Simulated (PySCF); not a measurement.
Match each property card to its molecule.

Structures:
1. `Oc1ccccc1`
2. `[CH]1CCCCOC1` [radical]
3. `C[O][Al]([O]C)[O]C`
4. `CC/C(=C\[SiH3])[Si@@H](C)O`
5. `CC(C)(C)CCl`
6. `O=S(=O)(O)[C@H]1CCOBO1`

Card P (geometry PBE0-D3(BJ)/def2-SVP):
* Rotational constants A, B, C: 3.470, 3.078, 1.846 GHz
* Largest isotropic hyperfine couplings (means over sets of like nuclei) (unrestricted B3LYP/IGLO-III on C O, pcH-1 on H): 1H +103.6 (×2), 13C +86.5, 13C +72.1, 1H -63.9, 1H +41.3 (×2) MHz
* Dipole moment (PBE0-D3(BJ)/def2-SVP): 1.20 D
* Isotropic g value (unrestricted B3LYP/IGLO-III on C O, pcH-1 on H, mean-field spin–orbit): 2.00258
* Point group: C1

Card Q (geometry PBE0-D3(BJ)/def2-SVP):
* Rotational constants A, B, C: 1.877, 1.854, 0.949 GHz
* Static isotropic polarisability (B3LYP/def2-SVPD): 73.1 au
* Vertical ionisation energy (ΔSCF B3LYP/def2-SVPD): 9.68 eV
* HOMO energy (B3LYP/def2-SVPD): -7.71 eV
* Strongest line among the 10 lowest singlet transitions (TDDFT B3LYP/def2-SVPD): S7/S8 at 7.47 eV (166 nm, f = 0.215 summed over these states)
* Lowest triplet excitation (Tamm–Dancoff) (TDA B3LYP/def2-SVPD): 5.74 eV
* Isotropic shieldings of nuclei other than C and H, by class (GIAO PBE0/pcSseg-1): 343 (3 O), 493 (1 Al) ppm

Card R (geometry PBE0-D3(BJ)/def2-SVP):
* Rotational constants A, B, C: 1.697, 0.843, 0.665 GHz
* Static isotropic polarisability (CAM-B3LYP/def2-SVPD): 119.4 au
* Isotropic shieldings of nuclei other than C and H, by class (GIAO KT2/pcSseg-1): 296 (1 O), 366 (1 Si), 451 (1 Si) ppm
* Lowest triplet excitation (Tamm–Dancoff) (TDA CAM-B3LYP/def2-SVPD): 3.85 eV
* HOMO energy (CAM-B3LYP/def2-SVPD): -8.88 eV
* Vertical ionisation energy (ΔSCF CAM-B3LYP/def2-SVPD): 9.41 eV
* 13C chemical shifts (computed TMS as zero) by class (GIAO KT2/pcSseg-1): 173.2 (1 C), 120.7 (1 C), 37.2 (1 C), 16.6 (1 C), 5.4 (1 C) ppm

Card S (geometry PBE0-D3(BJ)/def2-SVP):
- Rotational constants A, B, C: 4.398, 1.718, 1.713 GHz
- Static isotropic polarisability (CAM-B3LYP/def2-SVPD): 76.2 au
- Strongest line among the 10 lowest singlet transitions (TDDFT CAM-B3LYP/def2-SVPD): S9 at 9.13 eV (136 nm, f = 0.148)
- Point group: Cs
- Lowest triplet excitation (Tamm–Dancoff) (TDA CAM-B3LYP/def2-SVPD): 6.74 eV
- Isotropic shieldings of nuclei other than C and H, by class (GIAO PBE0/pcSseg-1): 891 (1 Cl) ppm
- Lowest singlet excitation (TDDFT CAM-B3LYP/def2-SVPD): 7.40 eV (167 nm, f = 0.004)

Card T (geometry PBE0-D3(BJ)/def2-SVP):
- Rotational constants A, B, C: 2.511, 0.833, 0.733 GHz
- Static isotropic polarisability (CAM-B3LYP/def2-SVPD): 82.4 au
- HOMO energy (CAM-B3LYP/def2-SVPD): -10.42 eV
- Lowest triplet excitation (Tamm–Dancoff) (TDA CAM-B3LYP/def2-SVPD): 7.31 eV
- Vertical ionisation energy (ΔSCF CAM-B3LYP/def2-SVPD): 11.18 eV
- Isotropic shieldings of nuclei other than C and H, by class (GIAO PBE/pcSseg-1): 73 (1 B), 82 (1 O), 105 (1 O), 140 (1 O), 176 (1 O), 183 (1 O), 165 (1 S) ppm
- Lowest singlet excitation (TDDFT CAM-B3LYP/def2-SVPD): 7.95 eV (156 nm, f = 0.019)

Card U (geometry GFN2-xTB):
- Rotational constants A, B, C: 5.730, 2.647, 1.811 GHz
- Static isotropic polarisability (wB97X-D/def2-SVPD): 71.6 au
- Strongest line among the 8 lowest singlet transitions (TDDFT wB97X-D/def2-SVPD): S4 at 7.10 eV (175 nm, f = 0.634)
- Point group: Cs
- Dipole moment (wB97X-D/def2-SVPD): 1.32 D
- Lowest singlet excitation (TDDFT wB97X-D/def2-SVPD): 5.27 eV (235 nm, f = 0.032)

Species are written as SMILES; each is one conformer at its optimised geometry, gas phase, non-relativistic unless stated. Electronic properties by PySCF. Hyperfine couplings of like nuclei are means over topologically equivalent atoms, whose single values can differ widely in one geometry; on GFN2-xTB geometries they can lie far from the values at a DFT minimum. NMR classes are plain means over equivalent atoms (diastereotopic ones count apart unless rotation or inversion swaps them), as if these changed places fast.

Q: Which card belongs to which structure?

A: P = 2, Q = 3, R = 4, S = 5, T = 6, U = 1. What ties each card to its structure:
- 1 (card U), C6H6O, monoisotopic mass 94.0 u, 7 heavy atoms: an asymmetric top with C = 1.811 GHz; polarisability 71.6 au for 50 electrons; dipole 1.32 D.
- 2 (card P), C6H11O, monoisotopic mass 99.1 u, 7 heavy atoms: an asymmetric top with C = 1.846 GHz, the highest such constant on the cards; dipole 1.20 D; an open shell with its largest isotropic coupling to 1H.
- 3 (card Q), C3H9AlO3, monoisotopic mass 120.0 u, 7 heavy atoms: a nearly oblate symmetric top with C = 0.949 GHz; polarisability 73.1 au for 64 electrons.
- 4 (card R), C5H14OSi2, monoisotopic mass 146.1 u, 8 heavy atoms: 5 C in 5 classes; the least shielded carbon (173.2 ppm) is a fully substituted alkene carbon; an asymmetric top with C = 0.665 GHz, the lowest such constant on the cards; polarisability 119.4 au for 80 electrons.
- 5 (card S), C5H11Cl, monoisotopic mass 106.1 u, 6 heavy atoms: an asymmetric top with C = 1.713 GHz; polarisability 76.2 au for 58 electrons.
- 6 (card T), C3H7BO5S, monoisotopic mass 166.0 u, 10 heavy atoms: an asymmetric top with C = 0.733 GHz; polarisability 82.4 au for 86 electrons.

Cost: 15 timed runs behind this (inputs of 13 to 22 atoms) took 21 s to 19 min of wall time each (median 2.5 min), on one thread of various Arm Neoverse and Intel Xeon processors (where recorded). Of these: TDDFT wB97X-D/def2-SVPD (13 atoms), 21 s; PBE0/pcSseg-1 NMR shielding (2 runs, 16 to 17 atoms), 24 to 40 s each; PBE/pcSseg-1 NMR shielding (17 atoms), 90 s; PBE0-D3(BJ)/def2-SVP geometry optimisation (5 runs, 16 to 22 atoms), 60 s to 6.1 min each; TDDFT B3LYP/def2-SVPD (16 atoms), 5.1 min; TDDFT CAM-B3LYP/def2-SVPD (3 runs, 17 to 22 atoms), 3.3 to 19 min each. Each time covers all that its run computed. Some hosts were shared with other jobs, which can slow a run.
